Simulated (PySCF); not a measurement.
**`C#CCN(C)C`, C5H9N**

Cartesian coordinates in Å; atom numbers follow the order of the lines, from 1:
```xyz
15

C     1.399   -2.566   -0.954
C     0.681   -1.767   -0.397
C    -0.175   -0.805    0.294
N    -0.479    0.370   -0.493
C     0.692    1.137   -0.836
C    -1.501    1.171    0.126
H     2.031   -3.279   -1.450
H     0.302   -0.550    1.271
H    -1.125   -1.308    0.546
H     0.417    1.951   -1.524
H     1.427    0.496   -1.344
H     1.191    1.594    0.050
H    -1.194    1.599    1.109
H    -1.769    2.010   -0.533
H    -2.409    0.570    0.291
```

Theory: quadratic response CAM-B3LYP/def2-TZVPD first hyperpolarisability, Taylor convention, gas phase (PySCF). Geometry: PBE0-D3(BJ)/def2-SVP.

Give the tensor of the second harmonic β(−2ω;ω,ω) at 1907 nm in the axes of these coordinates.

In au, Taylor convention; rows are the first index (the induced dipole):
|  | xx | yy | zz | xy | xz | yz |
| --- | --- | --- | --- | --- | --- | --- |
| x | -46.1 | -32.1 | -27.9 | -19.1 | -45.2 | +4.6 |
| y | -19.3 | -20.4 | -30.5 | -31.8 | +4.8 | -51.8 |
| z | -45.6 | -52.2 | -142.0 | +4.6 | -27.7 | -30.5 |

Norm of βᵢ = ⅓ Σⱼ (βᵢⱼⱼ + βⱼᵢⱼ + βⱼⱼᵢ): 270.9 au, hyper-Rayleigh value 100.1 au.

The PySCF run behind this (15 atoms in its input) took 53 s (wall time) on one thread of AMD EPYC 9R14, with a peak memory of 1.2 GiB. The host was shared with other jobs, which can slow a run.
